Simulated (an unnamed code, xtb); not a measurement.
## Two structures of C5H6Cl+

We compare X, a singlet given by its coordinates, with Y, `Cl[C@@H]1[CH+]C=CC1`, a singlet. Both are isolated ions in the gas phase, relaxed with r2SCAN-D4/def2-SVP; the shapes shown needn't be the lowest conformers.

X (Å):

```xyz
12

C    -1.3300    0.2617    0.1293
C    -1.5675   -1.0559    0.7476
C    -0.6732   -2.0144    0.3116
C     0.1923   -1.3898   -0.6067
C    -0.1323    0.0437   -0.7968
Cl    1.4398   -2.1581   -1.3963
H    -2.2409    0.6149   -0.3937
H    -1.1573    1.0301    0.9090
H    -2.3676   -1.2444    1.4722
H    -0.6290   -3.0632    0.6104
H     0.7461    0.6724   -0.5560
H    -0.3422    0.2519   -1.8634
```

Close contacts (Å): C1–C2 1.47, C1–C5 1.53, C2–C3 1.38, C3–C4 1.41, C4–C5 1.48, C4–Cl6 1.66, C1–H7 1.11, C1–H8 1.11, C2–H9 1.10, C3–H10 1.09, C5–H11 1.11, C5–H12 1.11.

Y (Å):

```json
{"atom": "C", "x (Å)": "-0.2621", "y (Å)": "-0.7463", "z (Å)": "-0.3065"}
{"atom": "C", "x (Å)": "-0.4711", "y (Å)": "0.4707", "z (Å)": "0.5137"}
{"atom": "C", "x (Å)": "0.3601", "y (Å)": "0.4880", "z (Å)": "1.6281"}
{"atom": "C", "x (Å)": "1.1085", "y (Å)": "-0.6906", "z (Å)": "1.6197"}
{"atom": "C", "x (Å)": "0.8481", "y (Å)": "-1.5093", "z (Å)": "0.4297"}
{"atom": "Cl", "x (Å)": "0.2068", "y (Å)": "-0.1301", "z (Å)": "-1.9324"}
{"atom": "H", "x (Å)": "-1.1880", "y (Å)": "-1.3364", "z (Å)": "-0.4318"}
{"atom": "H", "x (Å)": "-1.1894", "y (Å)": "1.2496", "z (Å)": "0.2334"}
{"atom": "H", "x (Å)": "0.4077", "y (Å)": "1.2742", "z (Å)": "2.3845"}
{"atom": "H", "x (Å)": "1.8117", "y (Å)": "-0.9837", "z (Å)": "2.4093"}
{"atom": "H", "x (Å)": "0.6024", "y (Å)": "-2.5562", "z (Å)": "0.6966"}
{"atom": "H", "x (Å)": "1.7718", "y (Å)": "-1.5963", "z (Å)": "-0.1785"}
```

Energies in hartree; the thermal terms are from GFN2-xTB frequencies at re-optimised GFN2-xTB minima (ideal gas, soft modes damped towards free rotors, one conformer each, 298.15 K, 1 atm) and include the zero-point energy:

|  | X | Y |
| --- | --- | --- |
| E, CCSD(T)/def2-SVP | −652.630646 | −652.605255 |
| E, MP2/def2-SVP | −652.544822 | −652.517662 |
| E, MP2/def2-TZVPP | −653.104421 | −653.079015 |
| zero-point energy | 0.091681 | 0.091889 |
| H(298 K) − E | 0.098200 | 0.098268 |
| G(298 K) − E | 0.062172 | 0.062800 |

**Question.** Correct the CCSD(T) difference for the basis set by the MP2 change, then work out ΔE, ΔE₀, ΔH and ΔG for X → Y in kcal/mol (1 Eh = 627.51 kcal/mol) and the equilibrium ratio [Y]/[X].

**Answer.** 1. Differences Y − X: CCSD(T) +0.025391, MP2 in the small set +0.027160, MP2 in the large set +0.025406 Eh.
2. ΔE = +0.025391 + (+0.025406 − (+0.027160)) = +0.023637 Eh = +14.83 kcal/mol.
3. ΔE₀ = ΔE + ΔZPE = +0.023637 + (+0.000208) Eh = +14.96 kcal/mol.
4. ΔH = ΔE + (+0.000068) Eh = +14.88 kcal/mol.
5. ΔG = ΔE + (+0.000628) Eh = +15.23 kcal/mol, so ΔS = (ΔH − ΔG)/T = −4.9 J/(mol K).
6. kT = 0.9442 mEh, so K = [Y]/[X] = exp(−ΔG/kT) = exp(−25.70) ≈ 6.9 × 10^−12.

Structure X is favoured at this temperature. An error of 1 kcal/mol in ΔG would change K by a factor of 5.4. Mirror images and further conformers aren't counted.

Other levels gave ΔE = +18.0 (r2SCAN-D4/def2-SVP); +11.6 (HF/def2-SVP); +17.0 (MP2/def2-SVP); +15.9 (CCSD(T)/def2-SVP) kcal/mol. The correlated steps freeze 10 core orbitals. Programs: unnamed code, xtb 6.7.1.

Wall time of the runs with 12 atoms in the input: unnamed code (10 runs), 0.38 to 59 s each. They ran on 2 threads of Intel Xeon at 2.7 GHz. The times give a sense of scale. The hosts were shared, and the unnamed code was a development build.
